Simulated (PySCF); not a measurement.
Gas-phase reaction: CH₃COOH = CO + CH₃OH

Energies from PySCF, thermal terms from the rigid-rotor harmonic-oscillator model, ideal gas at 1 bar. Table values come from the NASA 1993 polynomials. † marks an energy on the PBE0/def2-TZVP geometry and frequencies; other levels use their own. 6-31G* has spherical d functions here. All species are closed-shell singlets. B3LYP is the form with VWN-RPA correlation.

Levels: a) HF/6-31G*; b) BLYP/def2-TZVP†; c) PBE0/def2-SVP†; d) B3LYP/6-31G*; e) ωB97X-V/def2-TZVP†.

Q: Order the levels by the distance of their ΔH°(298 K) from the table for this reaction, closest first.

A: b (-2 kJ), e (+15 kJ), d (+24 kJ), a (-32 kJ), c (+58 kJ)

The table gives 121 kJ. The order holds for this reaction alone, and for the 1993 entries, some of which have been revised since.
